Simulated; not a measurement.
bcc Li was calculated with PBE (plane waves, PAW).

A relaxed, unreconstructed slab of the (110) face has 6 atoms, two equal faces of 8.337 Å² each and an energy of -1227.6085 eV. A bulk cell of 2 atoms with the same orientation and in-plane k mesh has -409.3737 eV. Energies are extrapolated to zero smearing.

Numerical settings: plane-wave cutoff 500 eV, 20×20×1 k mesh (along the axes of the cell as run), Fermi–Dirac smearing 0.1 eV, scalar-relativistic PAW data made under PBE.

Worked out: γ = (E_slab − N E_bulk per atom)/2A = [-1227.6085 − 6 × (-409.3737/2)]/(2 × 8.337) = 0.0307 eV/Å². With 16.022 J/m² per eV/Å² this is 0.49 J/m², or 0.26 eV per surface cell and face.

The program is a quantum-chemistry and plane-wave code.
